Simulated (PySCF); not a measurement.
Compound: C4H11N.
Bonds: C1–C2, C2–C3, C2–C4, C2–N5. Hydrogens: H6, H7, H8 on C1; H9, H10, H11 on C3; H12, H13, H14 on C4; H15, H16 on N5.

Level: wB97X-D/pcSseg-2 in PySCF, non-relativistic, on one gas-phase PBE0-D3(BJ)/def2-TZVP geometry that isn't relaxed in the solvent. The solvent is an IEF-PCM continuum (van der Waals radii × 1.2). Only the electrostatic response of the medium enters.

Gas phase at wB97X-D/pcSseg-2: HOMO -8.80 eV, LUMO 2.08 eV, dipole 1.25 D.

**Question.** What does the continuum do to the energy, the frontier levels and the dipole at wB97X-D/pcSseg-2 in chloroform?

**Answer.** 
```tsv
solvent	ε	E(solvent) − E(gas) (kcal/mol)	polarisation term (kcal/mol)	distortion of the solute (kcal/mol)	HOMO (eV)	LUMO (eV)	dipole (D)
chloroform	4.711	-3.00	-3.33	0.33	-8.83	2.26	1.63
```

Polarisation term: ½ Σ q·V over the induced surface charges. Distortion: the rise of the solute's own energy as its density leaves the gas-phase optimum.

**Question.** Which radius a makes the point-dipole formula ΔE = −[(ε − 1)/(2ε + 1)]·μ²/a³ give the value in chloroform, with the gas-phase dipole?

**Answer.** μ = 0.494 au and |ΔE| = 0.00478 Eh give a = 1.39 Å; the farthest nucleus lies 2.19 Å from the centroid of the nuclei, so such a sphere wouldn't even hold the nuclei. The formula assumes a rigid point dipole at the centre of a sphere.

Hardware: an Intel Xeon 6975P-C with one thread, shared host. Cost: 62 s, 1.5 GiB resident at most. This is the whole shielding run at wB97X-D/pcSseg-2 in chloroform, SCF included.

Conformer computed: `[CH3:1][C:2]([CH3:3])([CH3:4])[NH2:5]`: H–N5–C2–C1 -58°, H–N5–C2–C1 59°.

wB97X-D is run here without its empirical dispersion term; that term would change no orbital, density or response property at a fixed geometry.
